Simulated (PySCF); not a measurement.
# Partners of phosphine

Gas-phase complexes of phosphine, each in one structure from a short search with a few starts, optimised by PBE0-D3(BJ)/def2-SVPD or PBE0-D3(BJ)/def2-TZVPD; other ways of binding may lie lower. Energies in kcal/mol, CCSD(T) at its estimated basis limit, counterpoise-corrected (PySCF): interaction is complex less parts frozen as they stand in it. Contacts are written partner···phosphine; electrostatic, Pauli and orbital are terms of the uncorrected MP2 energy, whose rest is dispersion or correlation. The CCSD(T) estimate is Hartree-Fock/aug-cc-pVQZ, plus the MP2 correlation part extrapolated as X⁻³ from aug-cc-pVTZ and aug-cc-pVQZ, plus CCSD(T) less MP2 in aug-cc-pVDZ; noble-gas cores are frozen. It isn't the exact limit.

7 other partners are left out, for which the search missed the form known or expected to bind best.

Frequency runs check only 1 of the 6 structures; these show no clear imaginary mode. 3 further partners within 0.25 kcal/mol of a listed one are not ranked.

Q: Order these partners of phosphine by interaction energy, strongest first: fluoromethane, formic acid, acetylene, hydrogen fluoride, sulfur difluoride, sulfur dioxide.

A: hydrogen fluoride (-5.0), formic acid (-4.7), sulfur difluoride (-2.5), sulfur dioxide (-2.0), fluoromethane (-1.6), acetylene (-1.0).
```
          partner  contact  distance (Å)  interaction  electrostatic  Pauli  orbital
hydrogen fluoride    H···P          2.27         -5.0           -8.9   10.9     -5.3
      formic acid    H···P          2.39         -4.7           -9.2   11.9     -4.4
sulfur difluoride    S···P          2.92         -2.5          -16.6   28.2     -9.2
   sulfur dioxide    S···P          3.30         -2.0           -7.6   11.2     -3.6
    fluoromethane    F···P          3.28         -1.6           -1.8    2.1     -0.4
        acetylene    C···P          3.70         -1.0           -1.5    2.0     -0.3
```

Cost: 10 timed runs behind this (inputs of 6 to 9 atoms) took 42 s to 8.3 min of wall time each (median 4.1 min), on one thread of various AMD EPYC and Arm Neoverse processors. The hosts were shared with other jobs.
